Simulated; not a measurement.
in.yaml

```yaml
crystal:
  periodic: [false, false, false]
  atoms:
    - {symbol: B, position_ang: [0.000000, 0.000000, 0.000000]}
    - {symbol: Na, position_ang: [0.000000, 0.000000, 3.996000]}
basis:
  gaussian: {orbitals: pcseg-2}
total_charge: 1
magnetization: {spin_polarized: false, initial_magnetization: 1}
correlation: {method: mp2, electrons: outside_noble_gas}
output: {forces: true}
```

```sh
$ dft run in.yaml --threads 1 --pin off --events-out ev --progress --plain --max-ram 2393MiB
```

Log:

```
342 factors; integrals over basis functions are off by at most 1.2e-3 eV
mean field evaluation 1: about -5066.6055 eV, gradient 5.6e0 eV
mean field evaluation 2: about -5066.6067 eV, gradient 5.6e0 eV
mean field evaluation 4: about -5066.7773 eV, gradient 9.6e-1 eV
mean field evaluation 8: about -5066.8187 eV, gradient 1.9e-3 eV
mean field evaluation 16: about -5066.5278 eV, gradient 3.4e-1 eV
mean field evaluation 32: about -5066.5560 eV, gradient 2.5e-1 eV
mean field evaluation 64: about -5066.5291 eV, gradient 1.9e-4 eV
mean field -5066.81871800 eV, -186.2021534733 hartree, gradient 7.1e-6 eV, S^2 0.750000; 8 other end points of the search recorded, 0 dependent functions left out
mean field evaluation 96: about -5066.6817 eV, gradient 3.4e0 eV
mean field evaluation 128: about -5066.5974 eV, gradient 1.8e0 eV
6 core orbitals not correlated: weight in the atoms' cores, before any rotation towards them, 1.000 or more for the frozen orbitals, at most 0.000 for the correlated occupied ones
reference -5066.81871800 eV, -186.2021534733 hartree; 2, 1 occupied and 41, 42 virtual orbitals, 342 factors
second order -1.16063325 eV of doubles, -0.05811867 eV of singles
the calculation of the forces begins
Total energy: -5068.03746992 eV, -186.2469417803 hartree
Atom 0 at     0.000000     0.000000     0.000000 Å, force     0.000000     0.000000     0.224969 eV/Å
Atom 1 at     0.000000     0.000000     3.996000 Å, force    -0.000000     0.000000    -0.224969 eV/Å
Dipole moment:     0.000000     0.000000     0.984365 e Å
```

Forces (eV/Å):
```
B    0.000  0.000  0.225
Na   0.000  0.000 -0.225
```

Ran on 1 thread of Arm Neoverse V1, shared host: 0.93 s wall, 0.24 GiB peak host memory.
